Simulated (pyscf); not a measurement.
Optimised with ωB97X-D3(BJ)/def2-SVP in PySCF. MP2 and CC: frozen core, UHF for open shells. ΔMP2 is the change of the MP2 total energy from the triple- to the quadruple-zeta basis.

Task: For H₂B–CH₃ + H₂O -> H₂B–OH + CH₄, a four-centre exchange (singlet surface; B–C, H–O broken, B–O, C–H formed), PBE/def2-TZVP gives ΔE‡ = 0.35 eV and ΔE = -1.57 eV (zero: the separated reactants). In which direction and how far do B3LYP-D3(BJ)/def2-TZVP, ωB97M-D3(BJ)/def2-TZVP, CCSD(T)/def2-TZVPP + ΔMP2(QZVPP) move these?

Result: B3LYP-D3(BJ): ΔE‡ = 0.70 eV, ΔE = -1.60 eV; ωB97M-D3(BJ): ΔE‡ = 0.65 eV, ΔE = -1.56 eV; CCSD(T): ΔE‡ = 0.77 eV, ΔE = -1.49 eV. PBE's barrier lies under all of them, by 0.29 to 0.42 eV. Its reaction energy lies among theirs. Low barriers are usual for a GGA, whose delocalisation error favours stretched bonds. On the reactant side the descent ends in an adduct with a B–O contact, 0.49 eV under the separated species and 1.17 eV under the saddle at ωB97X-D3(BJ)/def2-TZVP. What is counted as formed (B–O) is already present as a longer contact in the reactant adduct; forming that adduct is a step of its own. At ωB97X-D3(BJ) the barrier from the zero used here is 0.68 eV. The same reactants have a lower exit, to H₃C–BH–OH + H₂ (barrier +0.42 eV at ωB97M-D3(BJ), against +0.65 eV here). One saddle was located; it need not be the lowest between these sides. The CCSD(T) − MP2 part came from the unnamed code, without density fitting, on the same reference.
